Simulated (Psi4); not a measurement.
**AlNH3 (SMILES [NH2][AlH]) at U-wB97X-D/def2-TZVPD (density fitting with def2-universal-jkfit, sweep point 3)**

What is the vertical ionisation energy of AlNH3 at U-wB97X-D/def2-TZVPD (density fitting with def2-universal-jkfit, sweep point 3)? 

The calculation is run with Psi4 1.11.

2 further runs of the same task are left out: 2 set aside as unsound or not needed.

## Step 1: The structure to begin with

AlNH3 has 5 atoms, charge 0, and is taken as a doublet. SMILES: `[NH2][AlH]`. The coordinates come from a PBE0-D4/def2-TZVP relaxation. This is one conformer, not always the lowest.

Bond lengths: N1–Al2 1.774 Å, N1–H3 1.007 Å, N1–H4 1.009 Å, Al2–H5 1.604 Å. Angles: N1–Al2–H5 115.7°, Al2–N1–H3 125.4°, Al2–N1–H4 124.3°, H3–N1–H4 110.2°.

## Step 2: A single-point energy at U-wB97X-D/def2-TZVPD (density fitting with def2-universal-jkfit, sweep point 3)

alh3n.py

```python
import psi4

psi4.set_memory('1600 MB')
psi4.set_num_threads(1)
psi4.set_output_file('alh3n.out', False)

m = psi4.geometry("""
0 2
N     -0.22034207    -1.24873102     0.33089104
Al     1.58094488     1.57584262     0.22827892
H      0.28062433    -2.84460474     1.23871547
H     -1.90919030    -1.47927761    -0.52421003
H      0.36244947     3.85768691    -1.35191007
units bohr
symmetry c1
""")

psi4.set_options({
    'basis': 'def2-TZVPD',
    'reference': 'uks',
    'puream': True,
    'scf_type': 'df',
    'dft_radial_points': 99,
    'dft_spherical_points': 590,
    'df_basis_scf': 'def2-universal-jkfit',
    'maxiter': 150,
})

result = psi4.energy('wb97x-d')
print('E =', round(result, 9))
for k, v in sorted(psi4.core.scalar_variables().items()):
    print(f'{k:45s} {v:18.10f}')
```

Command:

```
$ python alh3n.py
```

alh3n.out:

```text
[...]
  Running in c1 symmetry.
[...]
  Nuclear repulsion =   46.235092004163874
[...]
  Multiplicity = 2
[...]
  Nalpha       = 12
  Nbeta        = 11
[...]
    Number of basis functions: 107
[...]
   @DF-UKS iter   1:  -298.71749574560471   -4.68479e-01   7.46064e-03 ADIIS/DIIS
[...]
   @DF-UKS iter   9:  -298.97412487960474   -6.97722e-08   4.25510e-07 DIIS
[...]
   @S^2 Observed:                7.519386315E-01
[...]
    Orbital Energies [Eh]
    ---------------------
    Alpha Occupied:
       1A    -56.164331     2A    -14.406495     3A     -4.238172
       4A     -2.779958     5A     -2.777384     6A     -2.773312
       7A     -0.926188     8A     -0.565229     9A     -0.525285
      10A     -0.419607    11A     -0.349955    12A     -0.265257
    Alpha Virtual:
      13A      0.024528    14A      0.053098    15A      0.071443
      16A      0.101682    17A      0.112940    18A      0.114531
      19A      0.115911    20A      0.139169    21A      0.147355
      22A      0.176297    23A      0.183045    24A      0.223425
      25A      0.227751    26A      0.233281    27A      0.268840
[...]
  @DF-UKS Final Energy:  -298.97412487960474
   => Energetics <=
    Nuclear Repulsion Energy =             46.2350920041638744
    One-Electron Energy =                -505.3615522685545329
    Two-Electron Energy =                 179.1436397951042636
    DFT Exchange-Correlation Energy =     -18.9906926409225356
    Empirical Dispersion Energy =          -0.0006117693958410
    VV10 Nonlocal Energy =                  0.0000000000000000
    Total Energy =                       -298.9741248796047444
[...]
 Multipole Moments:
 ------------------------------------------------------------------------------------
     Multipole            Electronic (a.u.)      Nuclear  (a.u.)        Total (a.u.)
 ------------------------------------------------------------------------------------
 L = 1.  Multiply by 2.5417464519 to convert [e a0] to [Debye]
 Dipole X            :          2.1547049           -2.2703034           -0.1155985
 Dipole Y            :          1.1606468           -1.5586141           -0.3979673
 Dipole Z            :          0.7501608           -0.6584655            0.0916953
 Magnitude           :                                                    0.4244396
[...]
```

On the terminal:

```text
E = -298.97412488
CURRENT ENERGY                                   -298.9741248796
CURRENT REFERENCE ENERGY                         -298.9741248796
DD SOLVATION ENERGY                                 0.0000000000
DFT FUNCTIONAL TOTAL ENERGY                      -298.9735131102
DFT TOTAL ENERGY                                 -298.9741248796
DFT VV10 ENERGY                                     0.0000000000
DFT XC ENERGY                                     -18.9906926409
DISPERSION CORRECTION ENERGY                       -0.0006117694
GRID ELECTRONS ALPHA                               12.0000000275
GRID ELECTRONS BETA                                11.0000000325
GRID ELECTRONS TOTAL                               23.0000000600
NUCLEAR REPULSION ENERGY                           46.2350920042
ONE-ELECTRON ENERGY                              -505.3615522686
PCM POLARIZATION ENERGY                             0.0000000000
PE ENERGY                                           0.0000000000
SCF ITERATION ENERGY                             -298.9741248796
SCF ITERATIONS                                      9.0000000000
SCF TOTAL ENERGY                                 -298.9741248796
TWO-ELECTRON ENERGY                               179.1436397951
WB97X-D DISPERSION CORRECTION ENERGY               -0.0006117694
XC GRID RADIAL POINTS                              99.0000000000
XC GRID SPHERICAL POINTS                          590.0000000000
XC GRID TOTAL POINTS                           281988.0000000000
```

Wall time 13 s (1 thread of Intel Xeon Platinum 8559C (Emerald Rapids), shared host); peak memory 1.1 GiB.

## Step 3: The singlet cation, same level

alh3n.py

```python
import psi4

psi4.set_memory(1600000000)
psi4.set_num_threads(1)
psi4.core.set_output_file('output.dat', False)

m = psi4.geometry("""
1 1
N     -0.22034207    -1.24873102     0.33089104
Al     1.58094488     1.57584262     0.22827892
H      0.28062433    -2.84460474     1.23871547
H     -1.90919030    -1.47927761    -0.52421003
H      0.36244947     3.85768691    -1.35191007
units au
symmetry c1
""")

psi4.set_options(dict(basis='def2-TZVPD', puream=True, scf_type='df', dft_radial_points=99, dft_spherical_points=590, df_basis_scf='def2-universal-jkfit'))

E, wfn = psi4.energy("WB97X-D", return_wfn=True)
print(f'total energy {E:.8f} hartree = {E * 27.211386:.5f} eV')
```

Command:

```
$ python alh3n.py
```

output.dat:

```text
[...]
  Running in c1 symmetry.
[...]
  Nuclear repulsion =   46.235092004163874
[...]
  Multiplicity = 1
[...]
  Nalpha       = 11
  Nbeta        = 11
[...]
    Number of basis functions: 107
[...]
   @DF-RKS iter   1:  -298.44672131050157   -1.97705e-01   7.14314e-03 DIIS/ADIIS
[...]
   @DF-RKS iter   8:  -298.68951273773848   -1.37975e-07   6.67667e-07 DIIS
[...]
    Orbital Energies [Eh]
    ---------------------
    Doubly Occupied:
       1A    -56.480454     2A    -14.627572     3A     -4.549309
       4A     -3.089938     5A     -3.089686     6A     -3.081514
       7A     -1.138186     8A     -0.772938     9A     -0.750727
      10A     -0.652714    11A     -0.563386
[...]
  @DF-RKS Final Energy:  -298.68951273773848
   => Energetics <=
    Nuclear Repulsion Energy =             46.2350920041638744
    One-Electron Energy =                -499.3305407194081909
    Two-Electron Energy =                 173.2704256989814837
    DFT Exchange-Correlation Energy =     -18.8638779520798288
    Empirical Dispersion Energy =          -0.0006117693958410
    VV10 Nonlocal Energy =                  0.0000000000000000
    Total Energy =                       -298.6895127377384256
[...]
 Multipole Moments:
 ------------------------------------------------------------------------------------
     Multipole            Electronic (a.u.)      Nuclear  (a.u.)        Total (a.u.)
 ------------------------------------------------------------------------------------
 L = 1.  Multiply by 2.5417464519 to convert [e a0] to [Debye]
 Dipole X            :          3.3154947           -2.2703034            1.0451913
 Dipole Y            :          2.0909088           -1.5586141            0.5322947
 Dipole Z            :          1.0341705           -0.6584655            0.3757050
 Magnitude           :                                                    1.2316318
[...]
```

On the terminal:

```text
total energy -298.68951274 hartree = -8127.75563 eV
```

It took 8.7 s on 1 thread of Intel Xeon Platinum 8559C (Emerald Rapids), shared host; peak memory 1.1 GiB.

## Step 4: Results

Level: U-wB97X-D/def2-TZVPD (density fitting with def2-universal-jkfit, sweep point 3).

| quantity | value |
| --- | --- |
| doublet AlNH3: total energy | -298.97412 Eh |
| doublet AlNH3: dipole moment | 1.08 D |
| doublet AlNH3: HOMO energy (highest over α and β) | -7.22 eV |
| doublet AlNH3: LUMO energy (lowest over α and β) | -0.90 eV |
| doublet AlNH3: dispersion energy | -1.61 kJ/mol |
| doublet AlNH3: ⟨S²⟩ | 0.752 |
| singlet cation: total energy | -298.68951 Eh |
| singlet cation: HOMO energy | -15.33 eV |
| singlet cation: LUMO energy | -8.02 eV |
| singlet cation: HOMO–LUMO gap | 7.31 eV |
| singlet cation: dispersion energy | -1.61 kJ/mol |
| vertical ionisation energy (to the singlet cation) | 7.745 eV |

What this shows: Removing an electron at fixed nuclei costs 7.74 eV (747 kJ/mol). Only the singlet of the ionised species was computed; a triplet could lie lower.
